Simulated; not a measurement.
System: Al2CdS4 (I-4, No. 82). Method: PBEsol-D3(BJ) (plane waves, PAW).

Run with plane-wave cutoff 520 eV, 10×10×10 k mesh, Fermi–Dirac smearing 0.01 eV, scalar-relativistic PAW data made under PBE.

Computed at the level's own relaxed cell.

Question: Estimate the bulk modulus, c axis length and lattice constant a that the calculation returns.

Answer: 
bulk modulus: 45.0 GPa
c axis length: 10.034 Å
lattice constant a: 5.433 Å

Note: the volume lies 7 % below that of the published cell; the bulk modulus comes from volumes at which shape and atoms were relaxed.

Computing time: very roughly 50 core-minutes.
